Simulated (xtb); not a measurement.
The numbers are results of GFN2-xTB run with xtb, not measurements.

```
xtb start.xyz --ohess tight --gfn 2 --chrg 0 --uhf 0 --iterations 400

# start.xyz
11

C     -0.075992     1.181220     0.022820
C      1.165666     0.555970     0.068929
C      1.203764    -0.829005     0.039714
N      0.103554    -1.609671    -0.031091
C     -1.087759    -0.974216    -0.074548
C     -1.227448     0.404323    -0.050381
H     -0.145697     2.264906     0.043764
H      2.081589     1.132893     0.126228
H      2.148625    -1.363616     0.073487
H     -1.956439    -1.623753    -0.131209
H     -2.209863     0.860950    -0.087712
```

Output:

```
[...]
         ::                     SUMMARY                     ::
         :::::::::::::::::::::::::::::::::::::::::::::::::::::
         :: total energy             -16.150108207597 Eh    ::
         :: gradient norm              0.000455843890 Eh/a0 ::
         :: HOMO-LUMO gap              3.210491095032 eV    ::
         ::.................................................::
         :: SCC energy               -16.435699048901 Eh    ::
         :: -> isotropic ES            0.007056922025 Eh    ::
         :: -> anisotropic ES          0.002128933835 Eh    ::
         :: -> anisotropic XC          0.016720462951 Eh    ::
         :: -> dispersion             -0.007250245508 Eh    ::
         :: repulsion energy           0.285590841304 Eh    ::
         :: add. restraining           0.000000000000 Eh    ::
         :: total charge              -0.000000000000 e     ::
         :::::::::::::::::::::::::::::::::::::::::::::::::::::

           -------------------------------------------------
          |                Numerical Hessian                |
           -------------------------------------------------
step length          :   0.00500
SCC accuracy         :   0.30000
Hessian scale factor :   1.00000
frozen atoms in %    :   0.00000    0
RMS gradient         :   0.00046
estimated CPU  time      0.01 min
estimated wall time      0.01 min

writing file <hessian>.

 projected vibrational frequencies (cm⁻¹)
eigval :       -0.00    -0.00     0.00     0.00     0.00     0.00
eigval :      326.78   375.79   581.07   616.72   687.33   720.43
eigval :      891.95   912.70   925.49   937.24   985.78  1080.51
eigval :     1098.07  1101.35  1165.57  1207.44  1274.72  1283.41
eigval :     1409.09  1449.68  1573.86  1581.46  3054.45  3054.91
eigval :     3068.61  3089.88  3092.88
           -------------------------------------------------
          |                Property Printout                |
           -------------------------------------------------

    * Orbital Energies and Occupations

         #    Occupation            Energy/Eh            Energy/eV
      -------------------------------------------------------------
         1        2.0000           -0.6635676             -18.0566
       ...           ...                  ...                  ...
         3        2.0000           -0.6285714             -17.1043
         4        2.0000           -0.5912481             -16.0887
         5        2.0000           -0.5849973             -15.9186
         6        2.0000           -0.5412630             -14.7285
         7        2.0000           -0.5162842             -14.0488
         8        2.0000           -0.5069113             -13.7938
         9        2.0000           -0.5066772             -13.7874
        10        2.0000           -0.4886124             -13.2958
        11        2.0000           -0.4725276             -12.8581
        12        2.0000           -0.4401209             -11.9763
        13        2.0000           -0.4382516             -11.9254
        14        2.0000           -0.4189858             -11.4012
        15        2.0000           -0.3679069             -10.0113 (HOMO)
        16                         -0.2499235              -6.8008 (LUMO)
        17                         -0.2383580              -6.4861
        18                         -0.1117024              -3.0396
        19                          0.1152172               3.1352
        20                          0.1260611               3.4303
        21                          0.1570623               4.2739
        22                          0.1793058               4.8792
        23                          0.1800798               4.9002
        24                          0.3004758               8.1764
        25                          0.3889315              10.5834
        26                          0.4187691              11.3953
       ...                                ...                  ...
        29                          0.6164622              16.7748
      -------------------------------------------------------------
                  HL-Gap            0.1179834 Eh            3.2105 eV
             Fermi-level           -0.3089152 Eh           -8.4060 eV

     #   Z          covCN         q      C6AA      α(0)
     1   6 C        2.929    -0.010    28.270     8.720
     2   6 C        2.914    -0.038    28.944     8.822
     3   6 C        2.914     0.060    26.645     8.464
     4   7 N        1.836    -0.217    26.576     7.640
     5   6 C        2.914     0.060    26.645     8.464
     6   6 C        2.914    -0.038    28.944     8.822
     7   1 H        0.926     0.034     2.524     2.484
     8   1 H        0.926     0.035     2.512     2.478
     9   1 H        0.925     0.039     2.466     2.456
    10   1 H        0.925     0.039     2.466     2.456
    11   1 H        0.926     0.035     2.512     2.478

 Mol. C6AA /au·bohr⁶  :       1554.609882
 Mol. C8AA /au·bohr⁸  :      37458.413728
 Mol. α(0) /au        :         63.284846

Wiberg/Mayer (AO) data.
largest (>0.10) Wiberg bond orders for each atom

 ---------------------------------------------------------------------------
     #   Z sym  total        # sym  WBO       # sym  WBO       # sym  WBO
 ---------------------------------------------------------------------------
     1   6 C    3.991 --     6 C    1.443     2 C    1.443     7 H    0.970
                             4 N    0.104
     2   6 C    3.992 --     1 C    1.443     3 C    1.426     8 H    0.971
                             5 C    0.117
     3   6 C    3.983 --     4 N    1.442     2 C    1.426     9 H    0.964
                             6 C    0.117
     4   7 N    3.064 --     5 C    1.442     3 C    1.442     1 C    0.104
     5   6 C    3.983 --     4 N    1.442     6 C    1.426    10 H    0.964
                             2 C    0.117
     6   6 C    3.992 --     1 C    1.443     5 C    1.426    11 H    0.971
                             3 C    0.117
     7   1 H    0.999 --     1 C    0.970
     8   1 H    0.999 --     2 C    0.971
     9   1 H    0.999 --     3 C    0.964
    10   1 H    0.999 --     5 C    0.964
    11   1 H    0.999 --     6 C    0.971
 ---------------------------------------------------------------------------

Topologies differ in total number of bonds
Writing topology from bond orders to xtbtopo.mol

molecular dipole:
                 x           y           z       tot (Debye)
 q only:       -0.026       0.412       0.008
   full:       -0.053       0.824       0.016       2.100
molecular quadrupole (traceless):
                xx          xy          yy          xz          yz          zz
 q only:        2.551       0.253      -1.425       0.184       0.006      -1.126
  q+dip:        5.304       0.458      -1.924       0.432       0.055      -3.379
   full:        4.245       0.497      -3.520       0.252      -0.038      -0.725

           -------------------------------------------------
          |                Geometry Summary                 |
           -------------------------------------------------

      molecular mass/u    :       79.1000865
   center of mass at/Å    :        0.0136879      -0.2127870      -0.0041102
  moments of inertia/u·Å² :        0.8262576E+02   0.8546335E+02   0.1680891E+03
rotational constants/cm⁻¹ :        0.2040239E+00   0.1972498E+00   0.1002898E+00

 * 11 selected distances

     #   Z          #   Z                                           value/Å
     1   6 C        2   6 C                                       1.3858235
     2   6 C        3   6 C                                       1.3871967
     3   6 C        4   7 N                                       1.3216998
     4   7 N        5   6 C                                       1.3216997
     1   6 C        6   6 C                                       1.3858234
     5   6 C        6   6 C                                       1.3871967 (max)
     1   6 C        7   1 H                                       1.0808613
     2   6 C        8   1 H                                       1.0792393 (min)
     3   6 C        9   1 H                                       1.0825014
     5   6 C       10   1 H                                       1.0825014
     6   6 C       11   1 H                                       1.0792394

 * 3 distinct bonds (by element types)

   Z      Z             #   av. dist./Å        max./Å        min./Å
   1 H    6 C           5     1.0808686     1.0825014     1.0792393
   6 C    6 C           4     1.3865101     1.3871967     1.3858234
   6 C    7 N           2     1.3216998     1.3216998     1.3216997

           -------------------------------------------------
          |               Frequency Printout                |
           -------------------------------------------------
 projected vibrational frequencies (cm⁻¹)
eigval :       -0.00    -0.00     0.00     0.00     0.00     0.00
eigval :      326.78   375.79   581.07   616.72   687.33   720.43
eigval :      891.95   912.70   925.49   937.24   985.78  1080.51
eigval :     1098.07  1101.35  1165.57  1207.44  1274.72  1283.41
eigval :     1409.09  1449.68  1573.86  1581.46  3054.45  3054.91
eigval :     3068.61  3089.88  3092.88
 reduced masses (amu)
   1: 11.78   2: 10.56   3: 10.83   4: 10.88   5: 11.64   6: 10.33   7:  8.26   8: 10.29
   9: 11.83  10: 11.22  11:  8.84  12:  4.44  13:  3.37  14:  3.26  15:  4.74  16:  3.55
  17: 11.71  18: 11.22  19:  4.76  20:  4.35  21:  1.41  22:  2.57  23:  7.59  24:  7.81
  25:  8.79  26:  8.80  27: 11.86  28: 11.46  29:  1.80  30:  1.79  31:  1.79  32:  1.85
  33:  1.91
 IR intensities (km·mol⁻¹)
   1:  0.63   2:  0.46   3:  1.00   4:  0.66   5:  0.10   6:  0.34   7:  0.00   8:  3.50
   9:  3.89  10:  0.57  11: 16.28  12:  6.79  13:  0.00  14:  0.55  15:  0.01  16:  0.04
  17: 11.93  18:  1.14  19:  1.34  20:  3.53  21:  0.00  22:  2.24  23:  1.55  24:  1.37
  25:  7.05  26:  6.69  27:  9.00  28: 44.38  29: 23.72  30: 35.69  31: 22.01  32: 66.60
  33: 22.95
 Raman intensities (Ä⁴*amu⁻¹)
   1:  0.00   2:  0.00   3:  0.00   4:  0.00   5:  0.00   6:  0.00   7:  0.00   8:  0.00
   9:  0.00  10:  0.00  11:  0.00  12:  0.00  13:  0.00  14:  0.00  15:  0.00  16:  0.00
  17:  0.00  18:  0.00  19:  0.00  20:  0.00  21:  0.00  22:  0.00  23:  0.00  24:  0.00
  25:  0.00  26:  0.00  27:  0.00  28:  0.00  29:  0.00  30:  0.00  31:  0.00  32:  0.00
  33:  0.00
 output can be read by thermo (or use thermo option).
 writing <g98.out> molden fake output.
 recommended (thermochemical) frequency scaling factor: 1.0
Molecule has the following symmetry elements: (C2) 2*(sigma)
It seems to be the C2v point group
           -------------------------------------------------
          |             Thermodynamic Functions             |
           -------------------------------------------------

c2v symmetry found (for desy threshold:  0.10E+00) used in thermo

          ...................................................
          :                      SETUP                      :
          :.................................................:
          :  # frequencies                          27      :
          :  # imaginary freq.                       0      :
          :  linear?                             false      :
          :  only rotor calc.                    false      :
          :  symmetry                              c2v      :
          :  rotational number                       2      :
          :  scaling factor                  1.0000000      :
          :  rotor cutoff                   50.0000000 cm⁻¹ :
          :  imag. cutoff                  -20.0000000 cm⁻¹ :
          :.................................................:

    mode    ω/cm⁻¹     T·S(HO)/kcal·mol⁻¹    T·S(FR)/kcal·mol⁻¹   T·S(vib)
   ------------------------------------------------------------------------
   ------------------------------------------------------------------------

   temp. (K)  partition function   enthalpy   heat capacity  entropy
                                   cal/mol     cal/K/mol   cal/K/mol   J/K/mol
 298.15  VIB   1.97                 1044.595     11.071      4.853
         ROT  0.416E+05              888.752      2.981     24.118
         INT  0.820E+05             1933.348     14.052     28.971
         TR   0.681E+27             1481.254      4.968     39.001
         TOT                        3414.6016    19.0198    67.9722   284.3956

       T/K    H(0)-H(T)+PV         H(T)/Eh          T*S/Eh         G(T)/Eh
   ------------------------------------------------------------------------
    298.15    0.544151E-02    0.909803E-01    0.322958E-01    0.586845E-01
   ------------------------------------------------------------------------

         :::::::::::::::::::::::::::::::::::::::::::::::::::::
         ::                  THERMODYNAMIC                  ::
         :::::::::::::::::::::::::::::::::::::::::::::::::::::
         :: total free energy         -16.091423725588 Eh   ::
         ::.................................................::
         :: total energy              -16.150108207597 Eh   ::
         :: zero point energy           0.085538739909 Eh   ::
         :: G(RRHO) w/o ZPVE           -0.026854257901 Eh   ::
         :: G(RRHO) contrib.            0.058684482009 Eh   ::
         :::::::::::::::::::::::::::::::::::::::::::::::::::::

optimized geometry written to: xtbopt.xyz

           -------------------------------------------------
          | TOTAL ENERGY              -16.150108207597 Eh   |
          | TOTAL ENTHALPY            -16.059127953683 Eh   |
          | TOTAL FREE ENERGY         -16.091423725588 Eh   |
          | GRADIENT NORM               0.000455851749 Eh/α |
          | HOMO-LUMO GAP               3.210491675238 eV   |
           -------------------------------------------------

------------------------------------------------------------------------
```

Cost: around 0.4 core-seconds (rough).
